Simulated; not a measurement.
This script makes the interaction energy of a dimer with the counterpoise correction of CH5N, SMILES CN with the program's Python interface.

`ch5n_dimer.py`
```python
"""Interaction energy of two CH5N molecules, with the counterpoise correction."""

import dft as az

BASIS_SET = "cc-pVDZ"
XC = "B3LYP"

FIRST = [
    ("C", (-0.4779, -0.1386, -0.2854)),
    ("N", (0.7967, 0.3901, 0.1683)),
    ("H", (-0.9762, -0.8034, 0.4348)),
    ("H", (-0.3141, -0.693, -1.2086)),
    ("H", (-1.1434, 0.6968, -0.4989)),
    ("H", (1.4421, -0.3686, 0.3632)),
    ("H", (0.6728, 0.9167, 1.0265)),
]
SECOND = [
    ("C", (-3.087, 1.268, -2.2961)),
    ("N", (-3.2324, 0.9042, -0.8973)),
    ("H", (-3.8524, 1.9651, -2.6661)),
    ("H", (-3.1299, 0.36, -2.8964)),
    ("H", (-2.1089, 1.7267, -2.435)),
    ("H", (-4.1326, 0.4621, -0.7413)),
    ("H", (-3.1911, 1.7326, -0.3131)),
]

def energy(atoms, ghosts=()):
    molecule = az.Crystal.molecule()
    for symbol, xyz in atoms:
        molecule = molecule.atom(symbol, xyz)
    calc = (
        molecule.calculation()
        .basis(gaussian=BASIS_SET)
        .functional(XC)
    )
    deck = calc.input()
    if ghosts:
        deck = deck.set(az.key.basis.gaussian.ghost_atoms, [{"symbol": s, "position_ang": list(xyz)} for s, xyz in ghosts])
    return az.Session.from_dict(deck).plan().execute().report["free_energy_ev"]

# monomers in their own basis and in the basis of the dimer
both = energy(FIRST + SECOND)
alone = energy(FIRST) + energy(SECOND)
ghosted = energy(FIRST, SECOND) + energy(SECOND, FIRST)
print(f"dimer {both:.6f} eV")
print(f"interaction, uncorrected   {96.485332 * (both - alone):8.3f} kJ/mol")
print(f"interaction, counterpoise  {96.485332 * (both - ghosted):8.3f} kJ/mol")
print(f"basis-set superposition    {96.485332 * (alone - ghosted):8.3f} kJ/mol")
```

How large is the interaction at this pose, and how much of it is basis-set superposition?

Uncorrected it is 8.719 kJ/mol, with the counterpoise correction 18.823 kJ/mol; the difference, 10.10 kJ/mol, is the superposition error. In this basis both values are repulsive.

What the script printed:

Output of `python ch5n_dimer.py`:
```text
dimer -5216.721623 eV
interaction, uncorrected      8.719 kJ/mol
interaction, counterpoise    18.823 kJ/mol
basis-set superposition      10.103 kJ/mol
```

Notes:
- Total energies depend on the basis set; only differences at equal settings carry meaning.
- The dimer is a generated trial pose of unrelaxed monomers, not a minimum, so the figure is no binding energy, and the basis set is small.
- b3lyp holds the VWN-RPA fit, as in Gaussian; the form of ORCA and Turbomole is b3lyp5.
- This level lacks the dispersion part of the attraction (electrostatics and induction are there), which can decide the sign where the interaction is weak.
- Wall time of the script: 9.4 s on 1 thread of Arm Neoverse V1, on a shared host, peak memory 0.24 GiB.
